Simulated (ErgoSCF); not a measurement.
# C3H3 (cyclopropenyl radical): levels of theory compared

We compute a comparison of 5 runs (UHF/STO-3G, UHF/def2-SVP, UBLYP/6-31G*, UPBE0/def2-SVP, USVWN5/pcseg-1) of C3H3 (cyclopropenyl radical). 

The results are computed with ErgoSCF 3.8.

### Step 1. The molecule

C3H3 has 6 atoms, charge 0, and is taken as a doublet. As SMILES, `[CH]1C=C1`. The shape is that of a GFN2-xTB optimisation.

Bond lengths: C1–C2 1.466 Å, C1–C3 1.467 Å, C2–C3 1.322 Å, C1–H4 1.078 Å, C2–H5 1.063 Å, C3–H6 1.063 Å. Angles: C1–C2–C3 63.2°, C2–C1–C3 53.6°, C1–C3–C2 63.2°, C1–C2–H5 148.2°, C3–C2–H5 148.5°, C2–C1–H4 128.1°, C3–C1–H4 128.1°, C1–C3–H6 148.2°, C2–C3–H6 148.5°.

### Step 2. A single-point energy at UHF/STO-3G (run 1)

run.inp

```
set_nthreads(1)
scf.output_mulliken_pop = 1
basis = "STO-3G"
charge = 0
spin_polarization = 1
tmpdir = "."
scf.max_number_of_iterations = 120
scf.use_diagonalization = 1
molecule_inline Angstrom
C       -0.676090      -0.526070      -0.395270
C        0.579870       0.227280      -0.456390
C        0.160520      -0.133930       0.743790
H       -1.668900      -0.184210      -0.639310
H        1.299980       0.737030      -1.049980
H        0.304610      -0.120110       1.797160
EOF
run "HF"
```

The basis set STO-3G is read from a file made from the Basis Set Exchange's data (not shown).

The run is started by

```sh
$ ergo < run.inp
```

Output:

```text
[...]
INSC SCF_general constructor, number of basis functions: 18
[...]
INSC Energy   1 =        -87.35545315401
[...]
INDE E_LUMO =          0.30570213263
[...]
INSC Energy 101 =       -113.76023359864  ( diff     -0.000000000003610 )
[...]
RESC CONVERGED after 101 iterations.
RESC FINAL ENERGY:       -113.76023359864
RESC FINAL <S2> =          0.94052808422
[...]
INSC SCF: dipole_moment_x [atomic units] =       0.17791276
INSC SCF: dipole_moment_y [atomic units] =       0.27355614
INSC SCF: dipole_moment_z [atomic units] =       0.04705777
[...]
```

Run time: 6.9 s. Hardware: 1 thread of Arm Neoverse V2, shared host; peak memory 0.26 GiB.

### Step 3. The energy at UHF/def2-SVP (run 2)

input.ego

```
set_nthreads("env")
molecule_inline Angstrom
C       -0.676090      -0.526070      -0.395270
C        0.579870       0.227280      -0.456390
C        0.160520      -0.133930       0.743790
H       -1.668900      -0.184210      -0.639310
H        1.299980       0.737030      -1.049980
H        0.304610      -0.120110       1.797160
EOF
scf.output_mulliken_pop = 1
basis = "def2-SVP"
spin_polarization = 1
scf.max_number_of_iterations = 120
tmpdir = "."
scf.use_diagonalization = 1
run "HF"
```

The basis set def2-SVP is read from a file made from the Basis Set Exchange's data (not shown).

The run is started by

```sh
$ ergo < input.ego
```

Output:

```text
[...]
INSC SCF_general constructor, number of basis functions: 57
[...]
INSC Energy   1 =        -37.35752179717
[...]
INDE E_LUMO =          0.15832285167
[...]
INSC Energy  21 =       -115.10870303713  ( diff     -0.000000000011454 )
[...]
RESC CONVERGED after  21 iterations.
RESC FINAL ENERGY:       -115.10870303713
RESC FINAL <S2> =          0.75924076146
[...]
INSC SCF: dipole_moment_x [atomic units] =       0.23227775
INSC SCF: dipole_moment_y [atomic units] =       0.43088487
INSC SCF: dipole_moment_z [atomic units] =       0.20749625
[...]
```

It took 15 s on 1 thread of Arm Neoverse V2, shared host; peak memory 0.26 GiB.

Runs 3 to 4 aren't shown in full; the table further down has their settings and results.

### Step 4. A single-point energy at USVWN5/pcseg-1 (run 5)

geom.xyz

```xyz
6

C     -0.676090    -0.526070    -0.395270
C      0.579870     0.227280    -0.456390
C      0.160520    -0.133930     0.743790
H     -1.668900    -0.184210    -0.639310
H      1.299980     0.737030    -1.049980
H      0.304610    -0.120110     1.797160
```

ergo.in

```
set_nthreads("env")
molecule "geom.xyz"
scf.output_mulliken_pop = 1
XC.sparse_mode = 0
tmpdir = "."
scf.max_number_of_iterations = 120
XC.angint = 41
basis = "pcseg-1"
spin_polarization = 1
scf.use_diagonalization = 1
XC.radint = 1e-11
run "SVWN5"
```

The basis set pcseg-1 is read from a file made from the Basis Set Exchange's data (not shown).

The run is started by

```sh
$ ergo ergo.in
```

Output:

```text
[...]
INSC SCF_general constructor, number of basis functions: 57
[...]
INSC Energy   1 =        -40.23322708282
[...]
INDE E_LUMO =         -0.07927320637
[...]
INSC Energy  29 =       -114.83705332649  ( diff     -0.000000000000682 )
[...]
RESC CONVERGED after  29 iterations.
RESC FINAL ENERGY:       -114.83705332649
RESC FINAL <S2> =          0.75158922323
[...]
INSC SCF: dipole_moment_x [atomic units] =       0.27922353
INSC SCF: dipole_moment_y [atomic units] =       0.52207021
INSC SCF: dipole_moment_z [atomic units] =       0.25445680
[...]
```

Wall time 14 s (1 thread of Arm Neoverse V2, shared host); peak memory 0.26 GiB.

### Step 5. Overview of the runs

```tsv
run	level	integration grid	radint	angular grid order	energy (Eh)	dipole moment (D)	⟨S²⟩	wall time
1	UHF/STO-3G	–	–	–	-113.760234	0.84	0.941	6.9 s
2	UHF/def2-SVP	–	–	–	-115.108703	1.35	0.759	15 s
3	UBLYP/6-31G* (spherical functions)	Turbo	1e-11	41	-115.890943	1.47	0.752	11 s
4	UPBE0/def2-SVP	Turbo	1e-11	41	-115.726700	1.50	0.753	17 s
5	USVWN5/pcseg-1	Turbo	1e-11	41	-114.837053	1.64	0.752	14 s
```

### Step 6. Outcome

| quantity | value |
| --- | --- |
| run 5: total energy | -114.83705 Eh |
| run 5: dipole moment | 1.64 D |
| run 5: ⟨S²⟩ | 0.752 |

The dipole moment runs from 0.84 D (UHF/STO-3G) to 1.64 D (USVWN5/pcseg-1). The two ends differ in method and basis. Totals of different functionals can't be ranked against each other. In run 1 the basis is minimal, so dipoles, gaps and forces are rough. Spin contamination of the reference: run 1 ⟨S²⟩ = 0.94. All runs together took 64 s, the longest 17 s.
